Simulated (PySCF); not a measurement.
# Broadened absorption spectrum of C3H7N

C3H7N.
Bonds: C1–C2 (double), C2–C3, C3–N4. Hydrogens: H5, H6 on C1; H7 on C2; H8, H9 on C3; H10, H11 on N4.

Method: TDDFT PBE0/def2-SVPD, vertical, gas phase, core orbitals frozen in the response in PySCF 2.14.0, density-fitted response routines. Isolated species at its GFN2-xTB geometry (one conformer only). Torsions of this conformer, `[CH2:1]=[CH:2][CH2:3][NH2:4]`: C1–C2–C3–N4 -133°, H–N4–C3–C2 -179°, H–N4–C3–C2 62°.

Broadening: Gaussians 0.25 eV wide at half height, area fixed by f = 4.319×10⁻⁹ ∫ε dν̃. The cross-section is σ = 3.8235×10⁻²¹ ε cm², given in Mb (10⁻¹⁸ cm²). The width is an assumption, not a result. The curve ends short of the highest state used, and states not computed would add to its high-energy end.

```csv
λ (nm),σ (Mb)
166.7,95.59
168.0,91.73
169.3,70.60
170.7,41.07
172.0,19.62
173.3,7.53
174.6,2.34
176.0,0.53
177.3,0.12
178.6,0.07
179.9,0.18
181.3,0.55
182.6,1.23
183.9,2.21
185.2,3.24
186.6,3.91
187.9,3.81
189.2,3.10
190.5,2.11
191.9,1.16
193.2,0.56
194.5,0.23
195.9,0.08
197.2,0.04
198.5,0.06
199.8,0.18
201.2,0.49
202.5,1.07
203.8,2.03
205.1,3.36
206.5,4.96
207.8,6.23
209.1,6.88
210.4,6.75
211.8,5.79
213.1,4.47
214.4,3.10
215.7,1.94
217.1,1.05
218.4,0.53
219.7,0.25
221.0,0.11
222.4,0.04
223.7,0.01
```

Question: Locate the maxima and give the states behind the curve.

Answer: 210 nm (5.92 eV), ε about 1800, made up of S1 (100%); 187 nm (6.63 eV), ε about 1000, made up of S2 (100%); 167 nm (7.42 eV), ε about 25000, made up of S3 (20%) and S4 (73%) (ε in L mol⁻¹ cm⁻¹; maxima over ε = 5, shares over 10%). The states used: S1 5.92 eV (f 0.017); S2 6.63 eV (f 0.0096); S3 7.35 eV (f 0.059); S4 7.42 eV (f 0.171); S5 7.58 eV (f 0.032); S6 7.70 eV (f 0.184); S7 7.88 eV (f 0.028); S8 8.04 eV (f 0.025).

Question: What would ε be at 7.42 eV, the highest of these maxima, with half the width (0.125 eV)?

Answer: About 42100 L mol⁻¹ cm⁻¹ against 25200, a factor of about 1.7; a lone state at its own centre would give exactly 2.

Question: Coming from long wavelengths, where does ε first pass 100 L mol⁻¹ cm⁻¹?

Answer: At about 219 nm (5.66 eV), 0.25 eV below S1.

Question: On this curve, what absorbance would a 10⁻⁵ mol/L sample give at 193 nm over a 1 cm path?

Answer: 193 nm is 6.424 eV, where ε is about 170 L mol⁻¹ cm⁻¹, so A = ε c l ≈ 0.0017 (Beer–Lambert, with the gas-phase spectrum and the assumed width).

Timing: the TDDFT PBE0/def2-SVPD run behind this (11 atoms in its input) took 13 s on one thread (processor not recorded).
